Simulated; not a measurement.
**ZnP: from a trial structure to a relaxed crystal**

All numbers below come from DFT PBE, scalar-relativistic, plane waves, PAW. Cutoff 420 eV, Γ-centred k mesh, Gaussian smearing, no spin polarisation in the final step.

ZnP was placed on the wurtzite structure type (P6_3mc, No. 186), with P in place of O, at a guessed volume.

```
CELL_PARAMETERS angstrom
3.67550 0.00000 0.00000
-1.83775 3.18307 0.00000
0.00000 0.00000 5.88618
ATOMIC_POSITIONS crystal
Zn 0.33333 0.66667 0.00000
Zn 0.66667 0.33333 0.50000
P 0.33333 0.66667 0.38210
P 0.66667 0.33333 0.88210
```

Cell and atoms relax at zero pressure; the relaxation can't lower the symmetry of the start. After a coarse first stage the cell is made exact in the group found at 0.06 Å.

Formation energies are uncorrected and refer to the elements' standard structures at the same level.

Question: Describe the relaxed structure.

Answer: It keeps P6_3mc (No. 186). The result has the wurtzite structure. Conventional cell: a = 3.584 Å, c = 7.010 Å. Zn has 4 P at 2.32–2.39 Å; P has 4 Zn at 2.32–2.39 Å.

```cif
data_structure
_symmetry_space_group_name_H-M 'P6_3mc'
_symmetry_Int_Tables_number 186
_cell_length_a 3.5836
_cell_length_b 3.5836
_cell_length_c 7.0102
_cell_angle_alpha 90.000
_cell_angle_beta 90.000
_cell_angle_gamma 120.000
_cell_volume 77.97
loop_
_atom_site_label
_atom_site_type_symbol
_atom_site_symmetry_multiplicity
_atom_site_Wyckoff_symbol
_atom_site_fract_x
_atom_site_fract_y
_atom_site_fract_z
_atom_site_occupancy
Zn1 Zn 2 b 0.33333 0.66667 0.02582 1
P1 P 2 b 0.33333 0.66667 0.35628 1
```

Question: What are its volume, energy, density and gap?

Answer: The volume per atom is 19.49 Å³. The density is 4.10 g/cm³ and the energy over the elements is 0.08 eV/atom. The gap on the 12×12×8 mesh is 0 eV (a metal).

The final run used a 12×12×8 mesh on its 4-atom cell and 0.10 eV smearing. The k mesh leaves about 4 meV/atom of noise in metals. A structure relaxed within its symmetry needn't be a true minimum. The steps took about 4 core-minutes in all.